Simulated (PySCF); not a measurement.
# How the method moves the adiabatic energies of losing or gaining an electron of imidazole

Structure: `c1c[nH]cn1` (C3H4N2).

All levels share the PBE0-D3(BJ)/ma-def2-SVP structures and the PBE0-D3(BJ)/ma-def2-SVP thermal terms; only the single-point energies (PySCF) change. Values are adiabatic energies of losing or gaining an electron (0 K, eV).

Measured (NIST Chemistry WebBook): adiabatic ionisation energy 8.81 eV.

| level | ionisation energy to the radical cation | time |
| --- | --- | --- |
| PBE0-D3(BJ)/ma-def2-TZVP | 8.64 | – |
| PBE0-D3(BJ)/6-31+G* | 8.64 | 24 s |
| PBE0-D3(BJ)/jun-cc-pV(T+d)Z | 8.65 | 100 s |
| PBE0-D3(BJ)/aug-pcseg-1 | 8.66 | 54 s |
| PBE0-D3(BJ)/6-311+G** | 8.68 | 38 s |

Times are wall times for all single points of a level on 1 thread of Intel Xeon @ 2.80GHz, a shared host; the dash marks the run that also made the structures.

The spread: 0.04 eV, from 8.64 to 8.68.
